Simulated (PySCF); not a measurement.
Molecule: SMILES O=C=NCC, C$_{3}$H$_{5}$NO.

Bonds (- single, = double, # triple, : aromatic): C1-C2 1.519 Å, C2-N3 1.425 Å, N3=C4 1.196 Å, C4=O5 1.173 Å. C1 carries H6, H7, H8; C2 carries H9, H10.

Geometry PBE0-D3(BJ)/def2-SVP throughout; GIAO in PySCF, gas phase, one conformer, non-relativistic; equivalent atoms averaged; functional PBE0.

Q: How do the absolute shieldings σ depend on the basis set? (ppm; last column core-seconds on 1 thread of an Arm Neoverse V1, shared host)

A: 
```tsv
basis set	functions	C4	C2	C1	N3	O5	H9/H10	H6/H7/H8	core-s
pcSseg-0	55	66.8	155.6	172.7	221.3	190.6	29.56	31.44	3.3
cc-pVDZ	95	83.3	159.2	176.7	229.0	216.9	28.15	30.09	6.3
aug-cc-pVDZ	160	74.6	157.7	176.0	226.3	217.2	28.11	30.02	11
cc-pVTZ	220	65.4	148.9	167.7	219.7	202.9	28.09	30.01	17
IGLO-III	225	59.3	144.4	164.0	216.6	200.3	28.14	30.08	16
```

Q: Which nucleus moves most, in ppm?

A: O5 (carbonyl oxygen): from 190.6 ppm with pcSseg-0 to 217.2 ppm with aug-cc-pVDZ. The smallest spread is 1.43 ppm, at H6/H7/H8. Proton shifts span only some 12 ppm, so a few tenths of a ppm matter as much there as several ppm in carbon.

Q: Taking the largest basis, IGLO-III (225 functions), as the yardstick, rank the others by their worst heavy-atom deviation.

A: cc-pVTZ 6.1 ppm (220 functions), pcSseg-0 11.2 ppm (55 functions), aug-cc-pVDZ 17.0 ppm (160 functions), cc-pVDZ 24.0 ppm (95 functions).

A small basis that lands close on one nucleus may do so by chance; judge by the trend and by all nuclei.
